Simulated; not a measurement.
Results of r²SCAN-D4 (PAW) for spinel ZnGa₂O₄.

Numerical settings: plane-wave cutoff 500 eV, 8×8×8 k mesh, gaussian smearing 0.02 eV, scalar-relativistic PAW data made under PBE.

Cell (relaxed at this level):

```xyz
14
Lattice="0.0000 4.1522 4.1522 4.1522 0.0000 4.1522 4.1522 4.1522 0.0000" Properties=species:S:1:pos:R:3 pbc="T T T"
Zn     4.1522     4.1522     4.1522
Zn     6.2283     6.2283     6.2283
Ga     3.1142     3.1142     1.0381
Ga     3.1142     1.0381     3.1142
Ga     1.0381     1.0381     1.0381
Ga     1.0381     3.1142     3.1142
O      5.0949     7.3618     5.0949
O      3.0188     3.0188     3.0188
O      7.3618     5.0949     5.0949
O      5.2857     5.2857     3.0188
O      5.0949     5.0949     7.3618
O      3.0188     5.2857     5.2857
O      7.3618     7.3618     7.3618
O      5.2857     3.0188     5.2857
```

Task: Estimate the band gap that the calculation returns.

Result: 
band gap: 3.30 eV (on the SCF k mesh)

Spin–orbit coupling is not included.
